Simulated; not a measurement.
`F/C=C(\F)Cl` and `C/C(F)=C\F` differ in one atom or group (the configuration at the double bond changes too).

PBE0-D4/def2-TZVP geometries, multiplicity 1.

```tsv
property	`F/C=C(\F)Cl`
LUMO energy (B3LYP/def2-TZVPP) / eV	-0.26
HOMO–LUMO gap (B3LYP/def2-TZVPP) / eV	6.99
LUMO energy (ωB97M-V/def2-TZVPP) / eV	2.23
HOMO energy (PBE/def2-TZVPP) / eV	-6.14
zero-point energy (PBE0-D4/def2-TZVP) / kJ/mol	73.8
LUMO energy (PBE0/def2-TZVPP) / eV	0.02
```

(1) Give the same properties after the change, and the shifts. (Best estimate.)

Results:

(1) The program gave:
```json
{"property": "LUMO energy (B3LYP/def2-TZVPP) / eV", "`C/C(F)=C\\F`": "0.27", "shift": "0.53"}
{"property": "HOMO–LUMO gap (B3LYP/def2-TZVPP) / eV", "`C/C(F)=C\\F`": "7.21", "shift": "0.22"}
{"property": "LUMO energy (ωB97M-V/def2-TZVPP) / eV", "`C/C(F)=C\\F`": "2.71", "shift": "0.48"}
{"property": "HOMO energy (PBE/def2-TZVPP) / eV", "`C/C(F)=C\\F`": "-5.81", "shift": "0.33"}
{"property": "zero-point energy (PBE0-D4/def2-TZVP) / kJ/mol", "`C/C(F)=C\\F`": "170.6", "shift": "96.8"}
{"property": "LUMO energy (PBE0/def2-TZVPP) / eV", "`C/C(F)=C\\F`": "0.56", "shift": "0.54"}
```

With PBE0 the HOMO rises by 0.33 eV and the LUMO rises by 0.54 eV, so the gap widens by about 0.21 eV. PBE moves the HOMO by 0.33 eV and ωB97M-V by 0.28 eV. The zero-point energy changes by 96.8 kJ/mol with +9 modes.

B3LYP here is the variant with VWN-RPA as its local correlation; programs differ in this.

Positive LUMOs are unbound, so they and the gaps depend on the basis.

Wall times of runs on species here (6 to 9 atoms): PBE0-D4/def2-TZVPP single point (2 runs), 1 to 2.6 s each; B97M-V/def2-TZVPP single point (2 runs), 2.6 to 6.5 s each; wB97M-V/def2-TZVPP single point (2 runs), 3 to 8 s each; PBE0-D4/def2-TZVP relaxation (2 runs), 9.5 to 16 s each; PBE0-D4/def2-TZVP vibrational analysis (2 runs), 32 s to 1.8 min each. They ran on 2 threads (processor not recorded). The program was a development build.
